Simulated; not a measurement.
C, charge +2, singlet (a state made from the parent by changing its charge); BLYP/aug-cc-pVDZ.

The input:
Input:
```yaml
crystal:
  periodic: [false, false, false]
  atoms:
    - {symbol: C, position_ang: [0.00000000, 0.00000000, 0.00000000]}
basis:
  gaussian:
    orbitals: aug-cc-pVDZ
hamiltonian:
  xc: blyp
total_charge: 2
```

The log (banner, timings and long lists left out):

```
Functional definition: BLYP
192 factors; their error is unknown
mean field evaluation 1: about -993.2405 eV, gradient 4.6e0 eV
mean field evaluation 2: about -993.3020 eV, gradient 5.2e-1 eV
mean field evaluation 4: about -993.2991 eV, gradient 5.9e-2 eV
mean field evaluation 8: about -993.2991 eV, gradient 5.6e-4 eV
mean field -993.29906528 eV, -36.5030673667 hartree, gradient 5.5e-5 eV, S^2 0.000000; 0 other end points of the search recorded, 0 dependent functions left out
reference -993.29920415 eV, -36.5030724700 hartree; 2, 2 occupied and 21, 21 virtual orbitals, 192 factors
Total energy: -993.29920415 eV, -36.5030724700 hartree
```
